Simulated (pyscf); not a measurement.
## Elimination: `[OH][Hf]([OH])([OH])[OH]` -> `[OH2]` + `[O]=[Hf]([OH])[OH]`

Gas phase, singlet surface, charge 0. Bonds broken: O1–Hf2, O3–H7. Bonds formed: O1–H7. PySCF, gas phase, ωB97X-D3(BJ)/def2-SVP geometries.

Transition state (Å):

```xyz
9

O     -1.4335    -1.2874     0.5765
Hf    -0.1710     0.4862     0.3281
O      0.8765    -0.9925     0.0165
O      0.2254     1.3848     2.0232
O     -0.4571     1.6573    -1.2171
H     -1.7670    -1.7084     1.3764
H     -0.3662    -1.5789     0.3393
H      0.7878     1.4566     2.7952
H     -0.2894     1.9056    -2.1262
```

One imaginary mode, 949i cm⁻¹; descent along it reached the two sides named, in the forms told below.

```tsv
bond	change	reactant side (Å)	saddle	product side
O1–Hf2	breaks	1.936	2.191	2.265
O3–H7	breaks	0.954	1.412	2.391
O1–H7	forms	4.0	1.131	0.975
```

Electronic energies relative to the reactant's lowest minimum found (kJ/mol):

| level | barrier | reaction energy | reverse barrier |
|---|---|---|---|
| ωB97X-D3(BJ)/def2-TZVP | 208.6 | +345.2 | -136.6 |
| PBE/def2-TZVP | 172.0 | +297.8 | -125.8 |
| r²SCAN/def2-TZVP | 191.0 | +326.8 | -135.8 |
| B3LYP-D3(BJ)/def2-TZVP | 201.6 | +328.5 | -126.8 |
| PBE0-D3(BJ)/def2-TZVP | 194.5 | +326.8 | -132.3 |
| M06-2X/def2-TZVP | 211.4 | +348.6 | -137.2 |
| ωB97M-D3(BJ)/def2-TZVP | 209.0 | +336.1 | -127.1 |

With ωB97M-D3(BJ)/def2-TZVP energies and thermal terms (ideal gas, 1 atm, RRHO with modes under 100 cm⁻¹ raised to 100, one conformer, R ln 2 for chiral ones without a mode under 150 cm⁻¹), in kJ/mol:

```
T (K)    ΔH‡    ΔG‡      ΔH      ΔG
-----  -----  -----  ------  ------
298    201.9  206.0  +335.6  +294.5
600    196.1  212.7  +328.6  +255.7
900    192.7  221.9  +322.3  +220.6
1200   190.4  231.9  +316.6  +187.6
```

On the product side the descent ends in an adduct with a Hf–O contact, 148.6 kJ/mol under the separated species and 12.1 kJ/mol under the saddle at ωB97X-D3(BJ)/def2-TZVP. At ωB97X-D3(BJ), PBE, r²SCAN, B3LYP-D3(BJ), PBE0-D3(BJ), M06-2X, ωB97M-D3(BJ) the saddle lies under the separated products, which points to a path from their complex (located at ωB97X-D3(BJ) alone), and parting the products costs more than the saddle. What is counted as broken (Hf–O) persists as a longer contact in the product adduct; parting that adduct is a step of its own. At the saddle there is also a short H–Hf contact that neither side keeps. One saddle was located; it need not be the lowest between these sides. Elements past Kr carry the def2 core potentials, without spin-orbit coupling.
